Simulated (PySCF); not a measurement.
Solvent effects on NMR parameters

Atom-mapped SMILES (the numbers label the heavy atoms): `[CH3:1][C@:2]1([Cl:3])[CH:4]=[CH:5][CH2:6]1` (H(Xn): hydrogen on atom n). Ha(C6) is pro-R; Hb(C6) is pro-S.

GIAO PBE0/pcSseg-1 in PySCF on one PBE0-D3(BJ)/def2-SVP conformer, non-relativistic, equivalent nuclei averaged. Solvents enter as an IEF-PCM continuum (chloroform with ε = 4.7, acetonitrile with ε = 35.7) around the gas-phase geometry. Shifts are referred to TMS computed in the same medium.

Gas phase, δ in ppm: C4 154.1, C5 144.5, C2 72.9, C6 52.0, C1 31.0, H(C4) 6.40, H(C5) 6.37, Ha(C6) 3.06, Hb(C6) 2.73, H(C1) 1.67. Dipole moment 2.29 D.

Question: How does each δ change in the continuum?

Answer: 
| atoms | environment | Δδ, chloroform | Δδ, acetonitrile |
| --- | --- | --- | --- |
| C4 | alkene CH | +0.3 | +0.4 |
| C5 | alkene CH | +2.8 | +3.9 |
| C2 | allylic fully substituted sp3 carbon bonded to Cl | +2.1 | +3.0 |
| C6 | allylic sp3 CH2 | +0.9 | +1.4 |
| C1 | methyl carbon | +0.5 | +0.7 |
| H(C4) | hydrogen on an alkene CH | +0.09 | +0.13 |
| H(C5) | hydrogen on an alkene CH | +0.20 | +0.27 |
| Ha(C6) | hydrogen on an allylic sp3 CH2 | +0.01 | 0.00 |
| Hb(C6) | hydrogen on an allylic sp3 CH2 | +0.17 | +0.25 |
| H(C1) | hydrogen on a methyl carbon | +0.06 | +0.09 |

Changes are relative to the gas phase. The dipole moment becomes 2.83 D in chloroform, 3.04 D in acetonitrile.

Question: Which nuclei move most (in ppm), and what does the model miss?

Answer: C5 (alkene CH, +3.9 ppm) in acetonitrile. A continuum only polarises the solute; specific hydrogen bonds, the anisotropy of aromatic solvents and changes of geometry or conformer are outside it.

Cost: 3 timed runs behind this (PBE0/pcSseg-1 NMR shielding; inputs of 13 atoms) took 13 to 37 s of wall time each, on one thread (processor not recorded).
